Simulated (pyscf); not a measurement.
Structures and frequencies: ωB97X-D3(BJ)/def2-SVP in PySCF.

Estimate the classical barrier height and the reaction energy of O=Ru(=O)(=O)(OH)–SH (SMILES [O]=[Ru](=[O])(=[O])([OH])[SH]) -> O=Ru(=O)(=O)=O (SMILES [O]=[Ru](=[O])(=[O])=[O]) + H₂S (SMILES S) at ωB97M-D3(BJ)/def2-TZVP. The step runs on the singlet surface, breaks Ru–S, H–O and forms H–S; take the reactant's lowest minimum found as zero.

ΔE‡ = 77.1 kJ/mol, ΔE = -58.9 kJ/mol. Zero-point energy shifts the barrier by -14.6 kJ/mol. It is an elimination, with an imaginary mode of 1650i cm⁻¹. On the reactant side the descent ends in a point that may be a rotor saddle (no frequency run), 11.3 kJ/mol over the lowest minimum found and 68.3 kJ/mol under the saddle at ωB97X-D3(BJ)/def2-TZVP. One saddle was located; it need not be the lowest between these sides. 2 of the closed-shell references are unstable towards spin polarisation; treat their single-reference values with care. Elements past Kr carry the def2 core potentials, without spin-orbit coupling.
